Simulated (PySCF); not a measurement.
# C3H7F (1-fluoropropane): CCSD(T)/6-31G(d) (spherical functions)

Aim: the vertical ionisation energy of C3H7F (1-fluoropropane) at CCSD(T)/6-31G* (spherical functions), from 2 runs. Input form: a Python script.

The calculation is run with PySCF 2.14.0.

3 further runs of the same task are left out: 1 that didn't finish, 2 set aside as unsound or not needed.

## (1) The molecule

C3H7F has 11 atoms, charge 0, and is taken as a singlet. SMILES: `CCCF`. The shape is that of a PBE0-D4/def2-TZVP optimisation. This is one conformer, not always the lowest.

Bond lengths: C1–C2 1.519 Å, C2–C3 1.507 Å, C3–F4 1.387 Å, C1–H5 1.091 Å, C1–H6 1.092 Å, C1–H7 1.094 Å, C2–H8 1.095 Å, C2–H9 1.096 Å, C3–H10 1.096 Å, C3–H11 1.094 Å. Some angles: C1–C2–C3 113.2°, C2–C3–F4 110.4°, C1–C2–H8 110.4°, C1–C2–H9 110.4°, C3–C2–H8 108.6°, C3–C2–H9 107.4°, C2–C1–H5 110.9°, C2–C1–H6 111.2°, C2–C1–H7 111.1°, C2–C3–H10 111.3°.

## (2) A single-point energy at CCSD(T)/6-31G(d) (spherical functions)

File calc.py:

```python
# CCCF
from pyscf import gto, scf, cc

mol = gto.Mole()
mol.atom = '''
C     -0.289630     1.245420    -0.153930
C      0.471690    -0.044890    -0.403110
C      0.008430    -1.183980     0.468130
F     -1.317730    -1.489300     0.199580
H     -1.357130     1.107780    -0.334920
H      0.062640     2.044560    -0.809030
H     -0.166470     1.581680     0.879430
H      0.378320    -0.346810    -1.451230
H      1.541500     0.099250    -0.213770
H      0.073180    -0.923890     1.530510
H      0.595200    -2.089830     0.288350
'''
mol.verbose = 3
mol.max_memory = 1860
mol.basis = '6-31g*'
mol.charge = 0
mol.build()

mf = scf.RHF(mol)
mf.conv_tol = 1e-10
mf.kernel()
if not mf.converged:
    mf = mf.newton().run(mf.mo_coeff, mf.mo_occ)

mycc = cc.CCSD(mf, frozen=4)
mycc.kernel()
e_t = mycc.ccsd_t()
e_tot = mycc.e_tot + e_t
print('E = %.10f Eh' % e_tot)
```

Started as:

```console
$ OMP_NUM_THREADS=1 python calc.py
```

The log of the run:

```text
converged SCF energy = -217.110208322421
E(CCSD) = -217.7107074409749  E_corr = -0.6004991185540942
CCSD(T) correction = -0.0142559384557988
E = -217.7249633794 Eh
```

Wall time 16 s (1 thread of Arm Neoverse V1, shared host); peak memory 0.28 GiB.

## (3) The doublet cation at the same level

File geometry.xyz:

```xyz
11

C     -0.289630     1.245420    -0.153930
C      0.471690    -0.044890    -0.403110
C      0.008430    -1.183980     0.468130
F     -1.317730    -1.489300     0.199580
H     -1.357130     1.107780    -0.334920
H      0.062640     2.044560    -0.809030
H     -0.166470     1.581680     0.879430
H      0.378320    -0.346810    -1.451230
H      1.541500     0.099250    -0.213770
H      0.073180    -0.923890     1.530510
H      0.595200    -2.089830     0.288350
```

File calc.py:

```python
from pyscf import gto, scf, cc

mol = gto.M(
    atom='geometry.xyz',
    spin=1,
    verbose=4,
    basis='6-31g*',
    charge=1,
    max_memory=1860,
)

hf = scf.UHF(mol)
hf.conv_tol = 1e-10
hf.kernel()
if not hf.converged:
    hf = hf.newton().run(hf.mo_coeff, hf.mo_occ)

mycc = cc.CCSD(hf, frozen=4)
mycc.kernel()
e_t = mycc.ccsd_t()
e_tot = mycc.e_tot + e_t
print(f'total energy: {e_tot:.8f} hartree')
```

Started as:

```console
$ OMP_NUM_THREADS=1 python calc.py
```

The log of the run:

```text
PySCF version 2.14.0

[INPUT] num. atoms = 11
[INPUT] num. electrons = 33
[INPUT] charge = 1
[INPUT] spin (= nelec alpha-beta = 2S) = 1
[INPUT] symmetry False subgroup None
[INPUT] Mole.unit = angstrom
[INPUT] Symbol           X                Y                Z      unit          X                Y                Z       unit  Magmom
[INPUT]  1 C     -0.289630000000   1.245420000000  -0.153930000000 AA   -0.547321377458   2.353502710056  -0.290885542354 Bohr   0.0
[INPUT]  2 C      0.471690000000  -0.044890000000  -0.403110000000 AA    0.891364915696  -0.084829805732  -0.761767498073 Bohr   0.0
[INPUT]  3 C      0.008430000000  -1.183980000000   0.468130000000 AA    0.015930391230  -2.237397936963   0.884637490693 Bohr   0.0
[INPUT]  4 F     -1.317730000000  -1.489300000000   0.199580000000 AA   -2.490148806123  -2.814369117315   0.377151539941 Bohr   0.0
[INPUT]  5 H     -1.357130000000   1.107780000000  -0.334920000000 AA   -2.564604015431   2.093400806271  -0.632907073639 Bohr   0.0
[INPUT]  6 H      0.062640000000   2.044560000000  -0.809030000000 AA    0.118372444443   3.863658445241  -1.528845126557 Bohr   0.0
[INPUT]  7 H     -0.166470000000   1.581680000000   0.879430000000 AA   -0.314582707956   2.988942016702   1.661881845726 Bohr   0.0
[INPUT]  8 H      0.378320000000  -0.346810000000  -1.451230000000 AA    0.714921187445  -0.655375917260  -2.742427243753 Bohr   0.0
[INPUT]  9 H      1.541500000000   0.099250000000  -0.213770000000 AA    2.913012821017   0.187555317863  -0.403966753648 Bohr   0.0
[INPUT] 10 H      0.073180000000  -0.923890000000   1.530510000000 AA    0.138290157796  -1.745899069224   2.892244730908 Bohr   0.0
[INPUT] 11 H      0.595200000000  -2.089830000000   0.288350000000 AA    1.124764989341  -3.949206346900   0.544902528018 Bohr   0.0

nuclear repulsion = 130.744369297029
number of shells = 38
number of NR pGTOs = 136
number of NR cGTOs = 70
basis = 6-31g*
ecp = {}

[... 133 lines left out ...]
converged SCF energy = -216.68007922456  <S^2> = 0.76186448  2S+1 = 2.0118295
[... 12 lines left out ...]
Init t2, MP2 energy = -0.554898727264574
[... 45 lines left out ...]
UCCSD converged
[... 2 lines left out ...]
total energy: -217.29608395 hartree
```

It took 2.9 min on 1 thread of Arm Neoverse V1, shared host; peak memory 0.87 GiB.

## (4) Summary of results

At CCSD(T)/6-31G* (spherical functions), 4 core orbitals frozen:

```
                                                                  quantity          value
                                               singlet C3H7F: total energy  -217.72496 Eh
                       singlet C3H7F: dipole moment (Hartree–Fock density)         1.96 D
                        singlet C3H7F: HOMO energy (Hartree–Fock orbitals)      -13.06 eV
                        singlet C3H7F: LUMO energy (Hartree–Fock orbitals)        6.38 eV
                      singlet C3H7F: HOMO–LUMO gap (Hartree–Fock orbitals)       19.43 eV
                singlet C3H7F: correlation energy (4 core orbitals frozen)     -614.8 mEh
                                             singlet C3H7F: (T) correction     -14.26 mEh
                                              singlet C3H7F: T1 diagnostic          0.009
                                              doublet cation: total energy  -217.29608 Eh
doublet cation: HOMO energy (Hartree–Fock orbitals) (highest over α and β)      -19.86 eV
 doublet cation: LUMO energy (Hartree–Fock orbitals) (lowest over α and β)      -10.21 eV
               doublet cation: correlation energy (4 core orbitals frozen)     -616.0 mEh
                                            doublet cation: (T) correction     -17.13 mEh
                         doublet cation: ⟨S²⟩ of the reference determinant          0.762
                                             doublet cation: T1 diagnostic          0.035
                        vertical ionisation energy (to the doublet cation)      11.670 eV
```

In words: The vertical ionisation energy comes to 11.67 eV (1126 kJ/mol). The triples (singlet C3H7F) make up 2.3 % of the correlation energy. Mulliken charges (doublet cation) of the mean-field density run from -0.55 on C1 to +0.34 on H11; they depend strongly on the basis. The triples (doublet cation) make up 2.8 % of the correlation energy.
